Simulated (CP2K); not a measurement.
# CH4OSi (SMILES CO[SiH]) at IPEA1-xTB

What is the energy change on altering one bond length of CH4OSi at IPEA1-xTB? 

The results are computed with CP2K 2026.2.

3 further runs of the same task are left out: 1 that didn't finish, 2 set aside as unsound or not needed.

### 1 The structure to begin with

The species is CH4OSi (7 atoms), meant as a singlet with charge 0. As SMILES, `CO[SiH]`. The shape is that of a PBE0-D4/def2-TZVP optimisation. This is one conformer, not always the lowest.

Bond lengths: C1–O2 1.410 Å, O2–Si3 1.639 Å, C1–H4 1.092 Å, C1–H5 1.095 Å, C1–H6 1.092 Å, Si3–H7 1.552 Å. Angles: C1–O2–Si3 130.6°, O2–C1–H4 109.2°, O2–C1–H5 110.9°, O2–C1–H6 109.2°, O2–Si3–H7 97.1°, H4–C1–H5 109.5°, H4–C1–H6 108.5°, H5–C1–H6 109.5°.

### 2 Energy and gradient at IPEA1-xTB

Contents of mol.inp:

```
&global
  project_name mol
  run_type ENERGY_FORCE
  print_level MEDIUM
&end global

&force_eval
  method QS
  &dft
    &qs
      method XTB
      eps_default 1.0E-10
      &xtb
        gfn_type TBLITE
        &tblite
          method IPEA1
        &end tblite
        check_atomic_charges F
      &end xtb
    &end qs
    &poisson
      periodic NONE
      poisson_solver ANALYTIC
    &end poisson
    &scf
      scf_guess ATOMIC
      eps_scf 1.0E-06
      max_scf 150
      added_mos 4
      &diagonalization
        algorithm STANDARD
      &end diagonalization
      &mixing
        method DIRECT_P_MIXING
        alpha 0.4
      &end mixing
      &smear ON
        method FERMI_DIRAC
        electronic_temperature [K] 300
      &end smear
    &end scf
    &print
      &moments
        periodic F
        reference COM
        max_moment 1
      &end moments
      &mo ON
        energies T
        occupation_numbers T
        ndigits 6
        &each
          qs_scf 0
        &end each
        add_last NUMERIC
      &end mo
      &hirshfeld OFF
      &end hirshfeld
    &end print
  &end dft
  # structure
  &subsys
    # box in angstrom
    &cell
      abc 19.1 18.9 18.3
      periodic NONE
    &end cell
    &coord
      C     -0.512400     0.485500    -0.338500
      O     -0.443200    -0.446500     0.717600
      Si     0.796900    -1.387300     1.229900
      H     -1.296400     0.180800    -1.035500
      H      0.443800     0.547500    -0.868700
      H     -0.769300     1.467500     0.065400
      H      1.841700    -0.915600     0.184100
    &end coord
    &topology
      &center_coordinates
      &end center_coordinates
    &end topology
  &end subsys
  # extra output
  &print
    &forces ON
    &end forces
  &end print
&end force_eval
```

Launch:

```sh
$ OMP_NUM_THREADS=1 cp2k.psmp mol.inp > mol.out
```

What it wrote:

```text
CP2K| version string:                                       CP2K version 2026.2
[...]
 GLOBAL| Method name                                                        CP2K
[...]
 GLOBAL| Run type                                                   ENERGY_FORCE
[...]
                             - Atoms:                                          7
[...]
                             - Spherical basis functions:                     27
[...]
 Number of electrons:                                                         18
[...]
  *** SCF run converged in    17 steps ***
[...]
  Fermi energy:                                                -0.28692624993721
[...]
 TB_DIPOLE| Moment [Debye]         -0.09419070       0.01173976       0.03125873
 TB_DIPOLE| Derivative [a.u.]       0.00000000       0.00000000       0.00000000
[...]
 ENERGY| Total FORCE_EVAL ( QS ) energy [hartree]            -11.308237264422605
 FORCES| Atomic forces [hartree/bohr]
 FORCES|   Atom     x               y               z               |f|
 FORCES|      1 -1.34015536E-02  4.12572274E-03  1.58927095E-03   1.41120165E-02
 FORCES|      2  5.05173441E-02 -3.59864827E-02  1.81493764E-02   6.46252958E-02
 FORCES|      3 -2.16506871E-02  4.11911348E-02 -3.78849783E-02   6.00061115E-02
 FORCES|      4  1.65420508E-03  2.29467788E-03 -2.24504563E-03   3.61139460E-03
 FORCES|      5 -3.23048778E-03  3.01362491E-03 -1.96975665E-03   4.83714044E-03
 FORCES|      6  1.20649559E-03  1.13643587E-03 -3.21050531E-03   3.61309596E-03
 FORCES|      7 -1.50953164E-02 -1.57751136E-02  2.55716385E-02   3.36248640E-02
 FORCES| Sum    -1.99493200E-16 -5.89805982E-17  6.93889390E-18
 FORCES| Total atomic force                                       2.08145132E-16
[...]
```

Wall time 1 s (1 thread of Intel Xeon 6975P-C (Granite Rapids), shared host); peak memory 0.19 GiB.

### 3 The distorted shape at the same level

Contents of molecule.inp:

```
&GLOBAL
  PROJECT molecule
  RUN_TYPE ENERGY_FORCE
  PRINT_LEVEL MEDIUM
&END GLOBAL

&FORCE_EVAL
  METHOD QUICKSTEP
  &DFT
    CHARGE 0
    MULTIPLICITY 1
    &QS
      METHOD XTB
      EPS_DEFAULT 1.0E-10
      &XTB
        GFN_TYPE TBLITE
        &TBLITE
          METHOD IPEA1
        &END TBLITE
        CHECK_ATOMIC_CHARGES F
      &END XTB
    &END QS
    &POISSON
      PERIODIC NONE
      POISSON_SOLVER ANALYTIC
    &END POISSON
    &SCF
      SCF_GUESS ATOMIC
      EPS_SCF 1.0E-06
      MAX_SCF 150
      ADDED_MOS 4
      &DIAGONALIZATION
        ALGORITHM STANDARD
      &END DIAGONALIZATION
      &MIXING
        METHOD DIRECT_P_MIXING
        ALPHA 0.4
      &END MIXING
      &SMEAR ON
        METHOD FERMI_DIRAC
        ELECTRONIC_TEMPERATURE [K] 300
      &END SMEAR
    &END SCF
    &PRINT
      &MOMENTS
        PERIODIC F
        REFERENCE COM
        MAX_MOMENT 1
      &END MOMENTS
      &MO ON
        ENERGIES T
        OCCUPATION_NUMBERS T
        NDIGITS 6
        &EACH
          QS_SCF 0
        &END EACH
        ADD_LAST NUMERIC
      &END MO
      &HIRSHFELD OFF
      &END HIRSHFELD
    &END PRINT
  &END DFT
  &SUBSYS
    &CELL
      ABC [angstrom] 19.3 18.9 18.4
      PERIODIC NONE
    &END CELL
    &COORD
      C     -0.355574     0.546450    -0.199076
      O     -0.286374    -0.385550     0.857024
      Si     0.953726    -1.326350     1.369324
      H     -1.296400     0.180800    -1.035500
      H      0.600626     0.608450    -0.729276
      H     -0.612474     1.528450     0.204824
      H      1.998526    -0.854650     0.323524
    &END COORD
    &TOPOLOGY
      &CENTER_COORDINATES
      &END CENTER_COORDINATES
    &END TOPOLOGY
  &END SUBSYS
  &PRINT
    &FORCES ON
    &END FORCES
  &END PRINT
&END FORCE_EVAL
```

Launch:

```sh
$ OMP_NUM_THREADS=1 cp2k.psmp molecule.inp > molecule.out
```

What it wrote:

```text
CP2K| version string:                                       CP2K version 2026.2
[...]
 GLOBAL| Method name                                                        CP2K
[...]
 GLOBAL| Run type                                                   ENERGY_FORCE
[...]
                             - Atoms:                                          7
[...]
                             - Spherical basis functions:                     27
[...]
 Number of electrons:                                                         18
[...]
  *** SCF run converged in    18 steps ***
[...]
  Fermi energy:                                                -0.28798774060391
[...]
 TB_DIPOLE| Moment [Debye]         -0.00777084      -0.01568369       0.11450603
 TB_DIPOLE| Derivative [a.u.]       0.00000000       0.00000000       0.00000000
[...]
 ENERGY| Total FORCE_EVAL ( QS ) energy [hartree]            -11.282051935033211
 FORCES| Atomic forces [hartree/bohr]
 FORCES|   Atom     x               y               z               |f|
 FORCES|      1 -7.63704140E-02 -2.56513410E-02 -4.93452515E-02   9.44742572E-02
 FORCES|      2  4.63216462E-02 -3.01096734E-02  7.89676856E-03   5.58090163E-02
 FORCES|      3 -2.09318440E-02  4.07846842E-02 -3.75883881E-02   5.92825394E-02
 FORCES|      4  7.79610341E-02  3.24317488E-02  6.60352800E-02   1.07193280E-01
 FORCES|      5 -8.70714425E-03  6.36637037E-04 -5.03417787E-03   1.00778279E-02
 FORCES|      6 -3.29124544E-03 -2.26771440E-03 -7.46506903E-03   8.46770812E-03
 FORCES|      7 -1.49820326E-02 -1.58243412E-02  2.55008379E-02   3.35434615E-02
 FORCES| Sum    -1.21430643E-16  0.00000000E+00 -2.28983499E-16
 FORCES| Total atomic force                                       2.59188819E-16
[...]
```

It took 0.95 s on 1 thread of Intel Xeon 6975P-C (Granite Rapids), shared host; peak memory 0.19 GiB.

### 4 Results

At IPEA1-xTB:

| quantity | value |
| --- | --- |
| first shape: total energy | -11.30824 Eh |
| first shape: dipole moment (from atomic charges alone) | 0.10 D |
| first shape: HOMO energy | -10.21 eV |
| first shape: LUMO energy | -6.91 eV |
| first shape: HOMO–LUMO gap | 3.30 eV |
| first shape: largest force on an atom | 3.323 eV/Å |
| distorted shape: total energy | -11.28205 Eh |
| distorted shape: dipole moment (from atomic charges alone) | 0.12 D |
| distorted shape: HOMO energy | -10.24 eV |
| distorted shape: LUMO energy | -6.94 eV |
| distorted shape: HOMO–LUMO gap | 3.30 eV |
| distorted shape: largest force on an atom | 5.512 eV/Å |
| energy change with the C1–H4 bond stretched from 1.092 to 1.311 Å | 0.713 eV |

In words: With the C1–H4 bond stretched from 1.092 to 1.311 Å the energy rises by 0.71 eV (68.7 kJ/mol). The first shape isn't relaxed at this level, so the change isn't measured from a minimum. The largest force (first shape) is 3.32 eV/Å: the shape isn't a stationary point for this species at this level. The dipole (first shape) comes from point charges on the atoms alone, without atomic dipoles, so it is partial. The dipole (distorted shape) comes from point charges on the atoms alone, without atomic dipoles, so it is partial.
